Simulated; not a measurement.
# C4H6FN: geometry optimisation

The task is a geometry optimisation, for C4H6FN. SMILES: CC(F)CC#N.

All numbers are computed with an electronic-structure code through its Python package. Level of theory: PBE+D4/def2-SVP.

## 1. Starting point

Bond lengths: C1–C2 1.519 Å, C2–F3 1.364 Å, C2–C4 1.522 Å, C4–C5 1.467 Å, C5–N6 1.160 Å, C1–H7 1.095 Å, C1–H8 1.095 Å, C1–H9 1.094 Å, C2–H10 1.096 Å, C4–H11 1.096 Å, C4–H12 1.096 Å. Angles (14 of 19 angles, heavy atoms first): C1–C2–F3 107.4°, C1–C2–C4 111.8°, F3–C2–C4 108.6°, C2–C4–C5 110.6°, C4–C5–N6 178.4°, C1–C2–H10 109.7°, F3–C2–H10 107.5°, C4–C2–H10 111.6°, C2–C1–H7 110.8°, C2–C1–H8 110.1°, C2–C1–H9 111.4°, C2–C4–H11 110.2°, C2–C4–H12 109.9°, C5–C4–H11 108.9°.

No structure file is read: the coordinates are typed or built in the script.

## 2. The script

The input, c4h6fn_opt.py:

```python
'''Geometry optimisation of C4H6FN.'''

import itertools

import dft as az
from ase.data import atomic_numbers, covalent_radii
import numpy as np

c4h6fn = (
    az.Crystal.molecule()
    .atom('C', (-1.5902, 0.0404, -0.178))
    .atom('C', (-0.1692, 0.5474, -0.0024))
    .atom('F', (-0.1351, 1.2782, 1.1486))
    .atom('C', (0.8268, -0.5965, 0.1194))
    .atom('C', (2.2026, -0.0931, 0.041))
    .atom('N', (3.2956, 0.2864, -0.0468))
    .atom('H', (-1.8872, -0.5855, 0.6699))
    .atom('H', (-2.2883, 0.883, -0.2136))
    .atom('H', (-1.6961, -0.5402, -1.0992))
    .atom('H', (0.088, 1.2203, -0.8281))
    .atom('H', (0.6686, -1.3244, -0.6845))
    .atom('H', (0.6845, -1.116, 1.0737))
)

model = (
    c4h6fn.calculation()
    .basis(gaussian='def2-SVP')
    .functional('pbe', dispersion='d4')
)
symbols = [site.symbol for site in c4h6fn.cartesian_sites]
start = np.array([site.position_ang for site in c4h6fn.cartesian_sites], dtype=float)
def progress(event):
    if event['event'] == 'relax_step':
        row = event['data']
        print(f'step {row["step"]:3d}  E = {row["lagrangian_ev"]:.6f} eV  largest force component {row["allowed_force_max_ev_ang"]:.4f} eV/A')


report = model.relax(force_tolerance=0.005).session().plan().execute(on_event=progress).report
end = np.array(report['positions_ang'])

print('reference energy %16.6f eV' % report['reference_energy_ev'])
print('total energy     %16.6f eV' % report['free_energy_ev'])
print('occupied orbitals outside the frozen core (up, down):', report['n_occupied'], ' frozen:', report['n_frozen'], ' virtual:', report['n_virtual'])

# pairs closer than 1.2 times the sum of covalent radii, before or after
radius = [covalent_radii[atomic_numbers[s]] for s in symbols]
span = lambda where, i, j: np.linalg.norm(where[i] - where[j])
bonded = [(i, j) for i, j in itertools.combinations(range(len(symbols)), 2) if min(span(start, i, j), span(end, i, j)) < 1.2 * (radius[i] + radius[j])]
print('pair        before    after (A)')
for i, j in bonded:
    print(f'{symbols[i]}{i}-{symbols[j]}{j}'.ljust(10), f'{span(start, i, j):8.4f} {span(end, i, j):8.4f}')
for first, second in list(itertools.combinations(bonded, 2)):
    shared = set(first) & set(second)
    if shared and symbols[(j := shared.pop())] != 'H':
        i, k = sorted((set(first) | set(second)) - {j})
        u, v = end[i] - end[j], end[k] - end[j]
        angle = np.degrees(np.arccos(np.clip(u @ v / np.linalg.norm(u) / np.linalg.norm(v), -1, 1)))
        print(f'final angle {symbols[i]}{i}-{symbols[j]}{j}-{symbols[k]}{k}: {angle:.2f} deg')
```

## 3. The input behind the calls

The engine receives this input:

```yaml
crystal:
  periodic: [false, false, false]
  atoms:
    - { symbol: C, position_ang: [-1.5902, 0.0404, -0.178] }
    - { symbol: C, position_ang: [-0.1692, 0.5474, -0.0024] }
    - { symbol: F, position_ang: [-0.1351, 1.2782, 1.1486] }
    - { symbol: C, position_ang: [0.8268, -0.5965, 0.1194] }
    - { symbol: C, position_ang: [2.2026, -0.0931, 0.041] }
    - { symbol: "N", position_ang: [3.2956, 0.2864, -0.0468] }
    - { symbol: H, position_ang: [-1.8872, -0.5855, 0.6699] }
    - { symbol: H, position_ang: [-2.2883, 0.883, -0.2136] }
    - { symbol: H, position_ang: [-1.6961, -0.5402, -1.0992] }
    - { symbol: H, position_ang: [0.088, 1.2203, -0.8281] }
    - { symbol: H, position_ang: [0.6686, -1.3244, -0.6845] }
    - { symbol: H, position_ang: [0.6845, -1.116, 1.0737] }
basis:
  gaussian:
    orbitals: def2-SVP
hamiltonian:
  xc: pbe
  dispersion: d4
relax:
  f_tol: 0.005
```

## 4. The run

Started as:

```console
$ python c4h6fn_opt.py
```

Standard output:

```text
step   1  E = -8436.019566 eV  largest force component 1.1332 eV/A
step   2  E = -8436.090072 eV  largest force component 0.3081 eV/A
step   3  E = -8436.099814 eV  largest force component 0.1610 eV/A
step   4  E = -8436.099840 eV  largest force component 0.1441 eV/A
step   5  E = -8436.103577 eV  largest force component 0.0349 eV/A
step   6  E = -8436.103827 eV  largest force component 0.0044 eV/A
step   7  E = -8436.103866 eV  largest force component 0.0038 eV/A
reference energy     -8435.892089 eV
total energy         -8436.103896 eV
occupied orbitals outside the frozen core (up, down): [23, 23]  frozen: 0  virtual: [91, 91]
pair        before    after (A)
C0-C1        1.5189   1.5189
C0-H6        1.0949   1.1087
C0-H7        1.0948   1.1069
C0-H8        1.0940   1.1082
C1-F2        1.3638   1.3921
C1-C3        1.5216   1.5387
C1-H9        1.0958   1.1140
C3-C4        1.4671   1.4616
C3-H10       1.0960   1.1108
C3-H11       1.0958   1.1114
C4-N5        1.1603   1.1707
final angle C1-C0-H6: 110.63 deg
final angle C1-C0-H7: 109.81 deg
final angle C1-C0-H8: 111.09 deg
final angle C0-C1-F2: 109.25 deg
final angle C0-C1-C3: 112.54 deg
final angle C0-C1-H9: 110.52 deg
final angle H6-C0-H7: 108.32 deg
final angle H6-C0-H8: 108.61 deg
final angle H7-C0-H8: 108.31 deg
final angle F2-C1-C3: 108.02 deg
final angle F2-C1-H9: 107.29 deg
final angle C3-C1-H9: 109.05 deg
final angle C1-C3-C4: 113.39 deg
final angle C1-C3-H10: 109.56 deg
final angle C1-C3-H11: 108.93 deg
final angle C4-C3-H10: 108.86 deg
final angle C4-C3-H11: 108.93 deg
final angle C3-C4-N5: 179.13 deg
final angle H10-C3-H11: 106.97 deg
```

Run time: 34 s. Hardware: 1 thread of Arm Neoverse V1, shared host; peak memory 0.22 GiB.

## 5. What the engine kept of the run

The report of the run holds:

```csv
item,value
SCF cycles in all,84
orbitals,114
total energy (eV),-8436.10390
```

## 6. The relaxation, step by step

The steps of the relaxation:

| step | energy from step 1 (eV) | largest force component (eV/Å) |
| --- | --- | --- |
| 1 | 0.0000 | 1.1332 |
| 2 | -0.0705 | 0.3081 |
| 3 | -0.0802 | 0.1610 |
| 4 | -0.0803 | 0.1441 |
| 5 | -0.0840 | 0.0349 |
| 6 | -0.0843 | 0.0044 |
| 7 | -0.0843 | 0.0038 |

Step 1 is the start.

Before: Bond lengths: C1–C2 1.519 Å, C2–F3 1.364 Å, C2–C4 1.522 Å, C4–C5 1.467 Å, C5–N6 1.160 Å, C1–H7 1.095 Å, C1–H8 1.095 Å, C1–H9 1.094 Å, C2–H10 1.096 Å, C4–H11 1.096 Å, C4–H12 1.096 Å. Angles (14 of 19 angles, heavy atoms first): C1–C2–F3 107.4°, C1–C2–C4 111.8°, F3–C2–C4 108.6°, C2–C4–C5 110.6°, C4–C5–N6 178.4°, C1–C2–H10 109.7°, F3–C2–H10 107.5°, C4–C2–H10 111.6°, C2–C1–H7 110.8°, C2–C1–H8 110.1°, C2–C1–H9 111.4°, C2–C4–H11 110.2°, C2–C4–H12 109.9°, C5–C4–H11 108.9°.

After: Bond lengths: C1–C2 1.519 Å, C2–F3 1.392 Å, C2–C4 1.539 Å, C4–C5 1.462 Å, C5–N6 1.171 Å, C1–H7 1.109 Å, C1–H8 1.107 Å, C1–H9 1.108 Å, C2–H10 1.114 Å, C4–H11 1.111 Å, C4–H12 1.111 Å. Angles (14 of 19 angles, heavy atoms first): C1–C2–F3 109.2°, C1–C2–C4 112.5°, F3–C2–C4 108.0°, C2–C4–C5 113.4°, C4–C5–N6 179.1°, C1–C2–H10 110.5°, F3–C2–H10 107.3°, C4–C2–H10 109.1°, C2–C1–H7 110.6°, C2–C1–H8 109.8°, C2–C1–H9 111.1°, C2–C4–H11 109.6°, C2–C4–H12 108.9°, C5–C4–H11 108.9°.

## 7. What came out

| quantity | value |
| --- | --- |
| total energy | -8436.1039 eV |
| dipole moment | 4.63 D |
| moves of the relaxation | 6 |
| energy gained | 0.084 eV |
| last largest force component | 0.0038 eV/Å |

**Reading.** The relaxation took 6 moves; the largest shift is 0.208 Å, of atom 6 (N). The end point is the stationary point reached from this start; no frequency run checks that it is a minimum, and the basis set is modest. Total less reference energy is the dispersion correction.
